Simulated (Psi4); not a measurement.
# UHF/cc-pVQZ (density fitting, sweep point 3) run of Si2H5O (SMILES O[SiH][SiH3])

What is the vertical doublet–quartet gap of Si2H5O at UHF/cc-pVQZ (density fitting, sweep point 3)? 

Program for the calculation: Psi4 1.11.

### 1 Starting point

Si2H5O: 8 atoms, total charge 0, spin state doublet. As SMILES, `O[SiH][SiH3]`. The shape is that of a PBE0-D4/def2-TZVP optimisation. This is one conformer, not always the lowest.

Bond lengths: O1–Si2 1.657 Å, Si2–Si3 2.344 Å, O1–H4 0.959 Å, Si2–H5 1.490 Å, Si3–H6 1.488 Å, Si3–H7 1.491 Å, Si3–H8 1.489 Å. Angles: O1–Si2–Si3 114.2°, O1–Si2–H5 104.7°, Si3–Si2–H5 113.1°, Si2–O1–H4 116.9°, Si2–Si3–H6 108.0°, Si2–Si3–H7 114.5°, Si2–Si3–H8 108.6°, H6–Si3–H7 108.9°, H6–Si3–H8 108.7°, H7–Si3–H8 108.0°.

### 2 The energy at UHF/cc-pVQZ (density fitting, sweep point 3)

The input, job.py:

```python
import psi4

psi4.set_memory('1600 MB')
psi4.set_num_threads(1)
psi4.set_output_file('h5osi2.out', False)

geom = psi4.geometry("""
0 2
O     -0.929000     0.938400    -1.717100
Si     0.090400     1.134000    -0.425000
Si     0.314200    -0.774200     0.917600
H     -1.805900     0.598400    -1.530300
H      1.378700     1.582300    -1.024400
H      1.190000    -0.426800     2.069000
H      0.883900    -1.960400     0.216700
H     -1.030200    -1.148700     1.437600
symmetry c1
""")

psi4.set_options({
    'reference': 'uhf',
    'puream': True,
    'scf_type': 'df',
    'maxiter': 100,
})

e_tot, wfn = psi4.energy('scf/cc-pVQZ', return_wfn=True)
print(f'scf/cc-pVQZ energy: {e_tot:.10f} Eh')
for k, v in sorted(psi4.core.scalar_variables().items()):
    print(f'{k:45s} {v:18.10f}')
```

Started as:

```console
$ python job.py
```

h5osi2.out:

```text
Psi4 1.11 release

   => Loading Basis Set <=

    Name: CC-PVQZ
    Role: ORBITAL
    Keyword: BASIS

         ---------------------------------------------------------
                                   SCF
                              UHF Reference
                        1 Threads,   1525 MiB Core
         ---------------------------------------------------------

  ==> Geometry <==

    Molecular point group: c1
    Full point group: C1

    Geometry (in Angstrom), charge = 0, multiplicity = 2:

       Center              X                  Y                   Z               Mass
    ------------   -----------------  -----------------  -----------------  -----------------
         O           -0.891091609924     0.630430516945    -1.554662906495    15.994914619570
         SI           0.128308390076     0.826030516945    -0.262562906495    27.976926534650
         SI           0.352108390076    -1.082169483055     1.080037093505    27.976926534650
         H           -1.767991609924     0.290430516945    -1.367862906495     1.007825032230
         H            1.416608390076     1.274330516945    -0.861962906495     1.007825032230
         H            1.227908390076    -0.734769483055     2.231437093505     1.007825032230
         H            0.921808390076    -2.268369483055     0.379137093505     1.007825032230
         H           -0.992291609924    -1.456669483055     1.600037093505     1.007825032230

  Running in c1 symmetry.

  Rotational constants: A =      0.59651  B =      0.11034  C =      0.09795 [cm^-1]
  Rotational constants: A =  17882.83232  B =   3307.92582  C =   2936.48119 [MHz]
  Nuclear repulsion =  142.948479423165793

  Charge       = 0
  Multiplicity = 2
  Electrons    = 41
  Nalpha       = 21
  Nbeta        = 20

  ==> Algorithm <==

  SCF Algorithm Type is DF.
  DIIS enabled.
  MOM disabled.
  Fractional occupation disabled.
  Guess Type is SAD.
  Energy threshold   = 1.00e-06
  Density threshold  = 1.00e-06
  Integral threshold = 1.00e-12

  ==> Primary Basis <==

  Basis Set: CC-PVQZ
    Blend: CC-PVQZ
    Number of shells: 99
    Number of basis functions: 323
    Number of Cartesian functions: 393
    Spherical Harmonics?: true
    Max angular momentum: 4

   => Loading Basis Set <=

    Name: (CC-PVQZ AUX)
    Role: JKFIT
    Keyword: DF_BASIS_SCF

  ==> Integral Setup <==

  DFHelper Memory: AOs need 0.493 GiB; user supplied 1.118 GiB.
  SCF_SUBTYPE=INCORE selected. In-core MEM_DF algorithm will be used.
  Using in-core AOs.

  ==> MemDFJK: Density-Fitted J/K Matrices <==

    J tasked:                   Yes
    K tasked:                   Yes
    wK tasked:                   No
    Memory [MiB]:              1144
    Algorithm:                 Core
    Schwarz Cutoff:           1E-12
    Mask sparsity (%):       9.2879
    Fitting Condition:        1E-10

   => Auxiliary Basis Set <=

  Basis Set: (CC-PVQZ AUX)
    Blend: CC-PVQZ-JKFIT
    Number of shells: 173
    Number of basis functions: 657
    Number of Cartesian functions: 854
    Spherical Harmonics?: true
    Max angular momentum: 5

  Minimum eigenvalue in the overlap matrix is 1.3576341422E-04.
  Reciprocal condition number of the overlap matrix is 1.9557753371E-05.
    Using symmetric orthogonalization.

  ==> Pre-Iterations <==

  SCF Guess: Superposition of Atomic Densities via on-the-fly atomic UHF (no occupation information).

   -------------------------
    Irrep   Nso     Nmo
   -------------------------
     A        323     323
   -------------------------
    Total     323     323
   -------------------------

  ==> Iterations <==

                           Total Energy        Delta E     RMS |[F,P]|

   @DF-UHF iter SAD:  -654.78309818387481   -6.54783e+02   0.00000e+00
   @DF-UHF iter   1:  -655.58932976247979   -8.06232e-01   1.47401e-03 DIIS/ADIIS
   @DF-UHF iter   2:  -655.67147366630979   -8.21439e-02   9.90990e-04 DIIS/ADIIS
   @DF-UHF iter   3:  -655.70777573802798   -3.63021e-02   1.52438e-04 DIIS/ADIIS
   @DF-UHF iter   4:  -655.71128018769002   -3.50445e-03   4.33286e-05 DIIS
   @DF-UHF iter   5:  -655.71167497719171   -3.94790e-04   1.48956e-05 DIIS
   @DF-UHF iter   6:  -655.71173309524306   -5.81181e-05   5.17985e-06 DIIS
   @DF-UHF iter   7:  -655.71174086414976   -7.76891e-06   1.98355e-06 DIIS
   @DF-UHF iter   8:  -655.71174195593562   -1.09179e-06   7.62883e-07 DIIS
   @DF-UHF iter   9:  -655.71174212114283   -1.65207e-07   2.70401e-07 DIIS
  Energy and wave function converged.

  ==> Post-Iterations <==

   @Spin Contamination Metric:   1.031966803E-02
   @S^2 Expected:                7.500000000E-01
   @S^2 Observed:                7.603196680E-01
   @S   Expected:                5.000000000E-01
   @S   Observed:                5.000000000E-01

    Orbital Energies [Eh]
    ---------------------

    Alpha Occupied:

       1A    -68.799803     2A    -68.774598     3A    -20.567597
       4A     -6.146192     5A     -6.124910     6A     -4.258190
       7A     -4.249422     8A     -4.248982     9A     -4.231654
      10A     -4.230776    11A     -4.230332    12A     -1.353140
      13A     -0.771059    14A     -0.720663    15A     -0.615908
      16A     -0.562730    17A     -0.552919    18A     -0.492059
      19A     -0.487363    20A     -0.422551    21A     -0.313114

    Alpha Virtual:

      22A      0.082395    23A      0.103237    24A      0.123128
      25A      0.123789    26A      0.135162    27A      0.167110
      28A      0.172290    29A      0.179438    30A      0.190572
      31A      0.201711    32A      0.216342    33A      0.226479
      34A      0.248608    35A      0.274522    36A      0.309744
      37A      0.322853    38A      0.331881    39A      0.341209
      40A      0.356848    41A      0.377297    42A      0.389095
      43A      0.420791    44A      0.442672    45A      0.459151
      46A      0.478981    47A      0.519223    48A      0.542324
      49A      0.554332    50A      0.576924    51A      0.591997
      52A      0.628846    53A      0.645676    54A      0.672036
      55A      0.681684    56A      0.687382    57A      0.736464
      58A      0.753777    59A      0.756063    60A      0.761617
      61A      0.783905    62A      0.791436    63A      0.808078
      64A      0.821903    65A      0.841450    66A      0.847040
      67A      0.859096    68A      0.877100    69A      0.893534
      70A      0.897092    71A      0.915502    72A      0.927333
      73A      0.956149    74A      0.964407    75A      0.971057
      76A      0.995984    77A      1.015651    78A      1.027753
      79A      1.042353    80A      1.054261    81A      1.061741
      82A      1.093424    83A      1.120233    84A      1.147629
      85A      1.183082    86A      1.199310    87A      1.206833
      88A      1.209745    89A      1.227106    90A      1.255086
      91A      1.264187    92A      1.271005    93A      1.297406
      94A      1.335211    95A      1.356926    96A      1.415313
      97A      1.425302    98A      1.476360    99A      1.481598
     100A      1.494978   101A      1.584036   102A      1.597704
[... 61 lines of this table left out ...]
     286A      9.105974   287A      9.115030   288A      9.126925
     289A      9.338392   290A      9.353561   291A      9.357007
     292A      9.420457   293A      9.434435   294A      9.479044
     295A      9.582264   296A      9.628664   297A      9.643213
     298A     10.144676   299A     10.455475   300A     10.482100
     301A     10.656027   302A     10.684472   303A     10.744953
     304A     11.300830   305A     11.362401   306A     11.401258
     307A     11.520251   308A     11.741886   309A     11.767564
     310A     11.797295   311A     11.935274   312A     12.103321
     313A     12.387983   314A     12.666353   315A     12.893903
     316A     12.948365   317A     13.049782   318A     13.256904
     319A     14.427223   320A     14.463968   321A     14.540547
     322A     16.699063   323A     43.465492

    Beta Occupied:

       1A    -68.794787     2A    -68.774044     3A    -20.563425
       4A     -6.138323     5A     -6.123981     6A     -4.246449
       7A     -4.245964     8A     -4.238094     9A     -4.230411
      10A     -4.230239    11A     -4.229458    12A     -1.341861
      13A     -0.752580    14A     -0.716303    15A     -0.592665
      16A     -0.545162    17A     -0.524894    18A     -0.487914
      19A     -0.484405    20A     -0.405396

    Beta Virtual:

      21A      0.045811    22A      0.089120    23A      0.108412
      24A      0.126399    25A      0.139585    26A      0.143222
      27A      0.173310    28A      0.178714    29A      0.191769
      30A      0.198593    31A      0.208616    32A      0.238201
      33A      0.244091    34A      0.265007    35A      0.280141
      36A      0.323806    37A      0.330010    38A      0.336022
      39A      0.348088    40A      0.374781    41A      0.390707
      42A      0.396057    43A      0.436260    44A      0.450641
      45A      0.465827    46A      0.489222    47A      0.525705
      48A      0.546818    49A      0.559328    50A      0.585664
      51A      0.600796    52A      0.633417    53A      0.650512
      54A      0.677151    55A      0.683926    56A      0.692064
      57A      0.743091    58A      0.757496    59A      0.761735
      60A      0.775326    61A      0.788392    62A      0.802601
      63A      0.814283    64A      0.827640    65A      0.852944
      66A      0.854827    67A      0.872722    68A      0.885685
      69A      0.903252    70A      0.905678    71A      0.924970
      72A      0.941487    73A      0.961803    74A      0.977583
      75A      0.981751    76A      0.999771    77A      1.021590
      78A      1.033175    79A      1.050206    80A      1.061756
      81A      1.074479    82A      1.097460    83A      1.126170
      84A      1.151626    85A      1.187193    86A      1.205219
      87A      1.211411    88A      1.216489    89A      1.232004
      90A      1.261486    91A      1.270906    92A      1.277943
      93A      1.306564    94A      1.338537    95A      1.361325
      96A      1.420575    97A      1.434638    98A      1.478389
      99A      1.483923   100A      1.499989   101A      1.586442
[... 61 lines of this table left out ...]
     285A      9.055823   286A      9.106327   287A      9.115398
     288A      9.127512   289A      9.339389   290A      9.353673
     291A      9.357896   292A      9.422804   293A      9.436870
     294A      9.479680   295A      9.584512   296A      9.630938
     297A      9.645727   298A     10.146094   299A     10.456163
     300A     10.482328   301A     10.657491   302A     10.686016
     303A     10.751716   304A     11.303583   305A     11.364636
     306A     11.403950   307A     11.523180   308A     11.746059
     309A     11.771480   310A     11.800914   311A     11.937987
     312A     12.107419   313A     12.391668   314A     12.668279
     315A     12.897959   316A     12.953958   317A     13.054727
     318A     13.257990   319A     14.428965   320A     14.467119
     321A     14.542302   322A     16.700298   323A     43.468028

    Final Occupation by Irrep:
              A
    DOCC [    20 ]
    SOCC [     1 ]
    NA   [    21 ]
    NB   [    20 ]

  @DF-UHF Final Energy:  -655.71174212114283

   => Energetics <=

    Nuclear Repulsion Energy =            142.9484794231657929
    One-Electron Energy =               -1193.5001099292414892
    Two-Electron Energy =                 394.8398883849329195
    Total Energy =                       -655.7117421211428336

  UHF NO Occupations:
  HONO-2 :   19  A 1.9994741
  HONO-1 :   20  A 1.9958434
  HONO-0 :   21  A 1.0000000
  LUNO+0 :   22  A 0.0041566
  LUNO+1 :   23  A 0.0005259
  LUNO+2 :   24  A 0.0002506
  LUNO+3 :   25  A 0.0001355

Computation Completed

Properties will be evaluated at   0.000000,   0.000000,   0.000000 [a0]

Properties computed using the SCF density matrix

 Multipole Moments:

 ------------------------------------------------------------------------------------
     Multipole            Electronic (a.u.)      Nuclear  (a.u.)        Total (a.u.)
 ------------------------------------------------------------------------------------

 L = 1.  Multiply by 2.5417464519 to convert [e a0] to [Debye]
 Dipole X            :         -1.1223895            0.7618317           -0.3605578
 Dipole Y            :          2.5278655           -2.7165735           -0.1887080
 Dipole Z            :         -1.5905142            1.8672778            0.2767636
 Magnitude           :                                                    0.4921491

 ------------------------------------------------------------------------------------

	total time  =          8 seconds =       0.13 minutes
```

On the terminal:

```text
scf/cc-pVQZ energy: -655.7117421211 Eh
CURRENT ENERGY                                   -655.7117421211
CURRENT REFERENCE ENERGY                         -655.7117421211
DD SOLVATION ENERGY                                 0.0000000000
HF KINETIC ENERGY                                 655.6794312445
HF POTENTIAL ENERGY                             -1311.3911733657
HF TOTAL ENERGY                                  -655.7117421211
HF VIRIAL RATIO                                     2.0000492785
NUCLEAR REPULSION ENERGY                          142.9484794232
ONE-ELECTRON ENERGY                             -1193.5001099292
PCM POLARIZATION ENERGY                             0.0000000000
PE ENERGY                                           0.0000000000
SCF ITERATION ENERGY                             -655.7117421211
SCF ITERATIONS                                      9.0000000000
SCF TOTAL ENERGY                                 -655.7117421211
TWO-ELECTRON ENERGY                               394.8398883849
```

Wall time 9 s (1 thread of AMD EPYC 9R45 (Zen 5), shared host); peak memory 0.94 GiB.

(Part 1 of 2 ends here.)
